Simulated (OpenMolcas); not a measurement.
## C5H8 (1-pentyne): the vertical ionisation energy from total energies

The species is C5H8 (13 atoms), meant as a singlet with charge 0. As SMILES, `C#CCCC`. The shape is that of a GFN2-xTB optimisation. This is one conformer, not always the lowest.

Both states at this one shape; open shells run unrestricted unless said. 1 Eh = 27.2114 eV.

| level | program | singlet C5H8 (Eh) | doublet [C5H8]+ (Eh) | HOMO of the first (eV) |
| --- | --- | --- | --- | --- |
| r2SCANh/ANO-RCC-MB (DKH2) | OpenMolcas | -195.020655 | -194.578848 | -8.70 |
| r2SCANh/ANO-RCC-VDZ (DKH2) | OpenMolcas | -195.209764 | -194.841750 | -7.14 |

**Question.** Work out the vertical ionisation energy at each level.

**Answer.** 
1. r2SCANh/ANO-RCC-MB (DKH2): -194.578848 − (-195.020655) = 0.441807 Eh = 12.02 eV; −ε(HOMO) = 8.70 eV.
2. r2SCANh/ANO-RCC-VDZ (DKH2): -194.841750 − (-195.209764) = 0.368014 Eh = 10.01 eV; −ε(HOMO) = 7.14 eV.

No measured value is set beside it here; the levels span 10.01 to 12.02 eV. Minimal sets are far from the basis-set limit.

Time and hardware: 4 timed runs behind this (inputs of 13 atoms) took 9 to 39 s of wall time each, on one thread of Arm Neoverse V1. Launch command of the longest: `pymolcas job.inp > job.log`. The hosts were shared with other jobs, which can slow a run.
